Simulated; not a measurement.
# Nudged elastic band run: BH$_{4}$NO

Input file:

```yaml
crystal:
  periodic: [false, false, false]
  atoms:
    - { symbol: B, position_ang: [0.088026, -0.242888, 0.097751] }
    - { symbol: H, position_ang: [0.017755, -0.610607, 1.243728] }
    - { symbol: O, position_ang: [1.289585, -0.077531, -0.518945] }
    - { symbol: H, position_ang: [2.032121, -0.277998, 0.04044] }
    - { symbol: "N", position_ang: [-1.083486, 0.017513, -0.612511] }
    - { symbol: H, position_ang: [-1.996977, -0.085709, -0.214776] }
    - { symbol: H, position_ang: [-1.074523, 0.32532, -1.568887] }
basis:
  gaussian: { orbitals: def2-SVP }
hamiltonian:
  xc: { name: BHLYP }
  dispersion: d4
neb:
  order_check: false
  images: 5
  f_tol: 0.2
  max_iterations: 60
  final_atoms:
    - { symbol: B, position_ang: [-1.67869325, -1.50889843, -0.65038048] }
    - { symbol: H, position_ang: [1.42271744, -0.02669465, 1.15608194] }
    - { symbol: O, position_ang: [1.3317598, 0.31363274, 0.26698214] }
    - { symbol: H, position_ang: [1.95199283, -0.19169051, -0.25699582] }
    - { symbol: "N", position_ang: [-1.34879692, -0.19163813, -0.67915914] }
    - { symbol: H, position_ang: [-1.97907151, 0.52805693, -0.99948857] }
    - { symbol: H, position_ang: [-0.42740739, 0.12533204, -0.37024008] }
  initial_path:
    images:
      - { positions_ang: [[0.088026, -0.242888, 0.097751], [0.017755, -0.610607, 1.243728], [1.289585, -0.077531, -0.518945], [2.032121, -0.277998, 0.04044], [-1.083486, 0.017513, -0.612511], [-1.996977, -0.085709, -0.214776], [-1.074523, 0.32532, -1.568887]] }
      - { positions_ang: [[0.06018923, -0.16121284, 0.06398216], [0.25150413, -0.40360278, 1.22541178], [1.39582043, -0.06435153, -0.3020652], [1.98201222, -0.51898592, 0.02621897], [-1.16913433, 0.01854962, -0.66625115], [-2.00821357, -0.31544285, -0.36118934], [-1.2396771, 0.49314632, -1.51930723]] }
      - { positions_ang: [[0.03235247, -0.07953768, 0.03021332], [0.48525325, -0.19659857, 1.20709556], [1.50205585, -0.05117206, -0.08518539], [1.93190343, -0.75997385, 0.01199795], [-1.25478267, 0.01958623, -0.7199913], [-2.01945014, -0.54517671, -0.50760269], [-1.40483119, 0.66097263, -1.46972745]] }
      - { positions_ang: [[0.0045157, 0.00213747, -0.00355552], [0.71900238, 0.01040565, 1.18877935], [1.60829128, -0.03799259, 0.13169441], [1.88179465, -1.00096177, -0.00222308], [-1.340431, 0.02062285, -0.77373145], [-2.03068671, -0.77491056, -0.65401603], [-1.56998529, 0.82879895, -1.42014768]] }
      - { positions_ang: [[-0.55655395, -0.50154116, -0.21916384], [0.95357406, -0.00196112, 1.17788021], [1.51611412, 0.07921585, 0.17679032], [1.90519404, -0.73120468, -0.08714733], [-1.34321964, -0.05013081, -0.74220734], [-2.01348164, -0.34058807, -0.76917354], [-1.18912599, 0.59430998, -1.07017848]] }
      - { positions_ang: [[-1.1176236, -1.00521979, -0.43477216], [1.18814575, -0.01432789, 1.16698108], [1.42393696, 0.1964243, 0.22188623], [1.92859344, -0.46144759, -0.17207157], [-1.34600828, -0.12088447, -0.71068324], [-1.99627657, 0.09373443, -0.88433106], [-0.80826669, 0.35982101, -0.72020928]] }
      - { positions_ang: [[-1.67869325, -1.50889843, -0.65038048], [1.42271744, -0.02669465, 1.15608194], [1.3317598, 0.31363274, 0.26698214], [1.95199283, -0.19169051, -0.25699582], [-1.34879692, -0.19163813, -0.67915914], [-1.97907151, 0.52805693, -0.99948857], [-0.42740739, 0.12533204, -0.37024008]] }
```

Launched with:

```bash
$ dft run input.yaml --threads 1 --pin off --max-ram 2048MiB --backend cpu --events-out ev --progress --plain --runs-dir out
```

Output, in part (warnings, iteration lines, the closing report on the highest movable image, with atoms numbered from 0):

```
NEB end point (image 0): max|allowed force component| = 6.085e-3 eV/Å (the criterion of neb.relax_end_points is 4.000e-2)
NEB end point (image 6): max|allowed force component| = 2.028e-3 eV/Å (the criterion of neb.relax_end_points is 4.000e-2)
NEB iter   1: max|band force component| = 5.600e1 eV/Å  barrier→ = 22.7571 eV  barrier← = 18.3384 eV  Δτ_max = 0.2000 Å  (166 SCF iters)
NEB iter   2: max|band force component| = 1.728e1 eV/Å  barrier→ = 8.9301 eV  barrier← = 4.5114 eV  Δτ_max = 0.1962 Å  (152 SCF iters)
NEB iter   3: max|band force component| = 9.269e0 eV/Å  barrier→ = 5.7920 eV  barrier← = 1.3733 eV  Δτ_max = 0.2000 Å  (144 SCF iters)
NEB iter   4: max|band force component| = 3.944e0 eV/Å  barrier→ = 6.0918 eV  barrier← = 1.6731 eV  Δτ_max = 0.1933 Å  (143 SCF iters)
NEB iter   5: max|band force component| = 3.512e0 eV/Å  barrier→ = 5.5606 eV  barrier← = 1.1420 eV  Δτ_max = 0.2000 Å  (149 SCF iters)
NEB iter   6: max|band force component| = 8.145e0 eV/Å  barrier→ = 5.5833 eV  barrier← = 1.1647 eV  Δτ_max = 0.1022 Å  (140 SCF iters)
NEB iter   7: max|band force component| = 2.055e0 eV/Å  barrier→ = 4.9214 eV  barrier← = 0.5027 eV  Δτ_max = 0.1968 Å  (136 SCF iters)
NEB iter   8: max|band force component| = 1.244e0 eV/Å  barrier→ = 4.6784 eV  barrier← = 0.2598 eV  Δτ_max = 0.2000 Å  (139 SCF iters)
NEB iter   9: max|band force component| = 4.267e0 eV/Å  barrier→ = 4.9829 eV  barrier← = 0.5642 eV  Δτ_max = 0.0983 Å  (142 SCF iters)
NEB iter  10: max|band force component| = 4.108e-1 eV/Å  barrier→ = 4.5831 eV  barrier← = 0.1644 eV  CI = image 3  Δτ_max = 0.1998 Å  (133 SCF iters)
NEB iter  11: max|band force component| = 9.271e-1 eV/Å  barrier→ = 4.8234 eV  barrier← = 0.4047 eV  CI = image 3  Δτ_max = 0.0967 Å  (137 SCF iters)
NEB iter  12: max|band force component| = 9.507e-1 eV/Å  barrier→ = 4.9726 eV  barrier← = 0.5539 eV  CI = image 3  Δτ_max = 0.0509 Å  (132 SCF iters)
NEB iter  13: max|band force component| = 7.491e-1 eV/Å  barrier→ = 5.0207 eV  barrier← = 0.6020 eV  CI = image 3  Δτ_max = 0.0890 Å  (132 SCF iters)
NEB iter  14: max|band force component| = 9.811e-1 eV/Å  barrier→ = 5.0383 eV  barrier← = 0.6197 eV  CI = image 3  Δτ_max = 0.0439 Å  (132 SCF iters)
NEB iter  15: max|band force component| = 2.817e-1 eV/Å  barrier→ = 5.0202 eV  barrier← = 0.6015 eV  CI = image 3  Δτ_max = 0.0213 Å  (123 SCF iters)
NEB iter  16: max|band force component| = 1.663e-1 eV/Å  barrier→ = 5.0124 eV  barrier← = 0.5937 eV  CI = image 3  Δτ_max = 0.0000 Å  (243 SCF iters)
Total energy: -4270.63836973 eV, -156.9430653451 hartree
Atom 0 at    -0.343252    -0.432204     0.396888 Å, force    -0.096680     0.030837    -0.020429 eV/Å
Atom 1 at     0.898703    -0.203538     1.082326 Å, force    -0.122452     0.021174    -0.019474 eV/Å
Atom 2 at     1.147375     0.226527     0.075383 Å, force     0.143329    -0.047977     0.087998 eV/Å
Atom 3 at     1.697558    -0.476858    -0.287311 Å, force    -0.003965     0.030190    -0.096395 eV/Å
Atom 4 at    -1.164043    -0.123064    -0.663098 Å, force     0.165391    -0.004115     0.047805 eV/Å
Atom 5 at    -2.136555    -0.368200    -0.695935 Å, force    -0.012163    -0.014969     0.019141 eV/Å
Atom 6 at    -0.827285     0.425436    -1.441453 Å, force    -0.073459    -0.015139    -0.018645 eV/Å
Dipole moment:     0.106455     0.036416    -0.584575 e Å
```

The forces met the threshold. The threshold of 0.2 eV/Å is loose, so the images may lie well off the minimum-energy path. Neighbouring images differ by up to 2.7 eV, so the band resolves the path poorly. The order of the stationary point at the top wasn't checked. The orbitals stay closed-shell, which can raise the energy where a bond breaks towards radicals; this wasn't checked here.

Final band (atoms are numbered from 1 in the order of the input):

```
image  path coordinate (Å)  energy (kJ/mol)  B1–H2 (Å)  B1–O3 (Å)  H2–O3 (Å)
    0                 0.00              0.0       1.21       1.36       2.24
    1                 0.60             33.7       1.20       1.37       2.14
    2                 1.19            222.0       1.21       1.42       1.72
    3                 1.79            483.6       1.44       1.66       1.12
    4                 2.68            432.2       2.22       2.52       0.96
    5                 3.56            427.9       2.98       3.09       0.96
    6                 4.45            426.3       3.88       3.64       0.96
```

The run took 110 s on 1 thread of Arm Neoverse V1, on a shared host, peak memory 0.11 GiB.
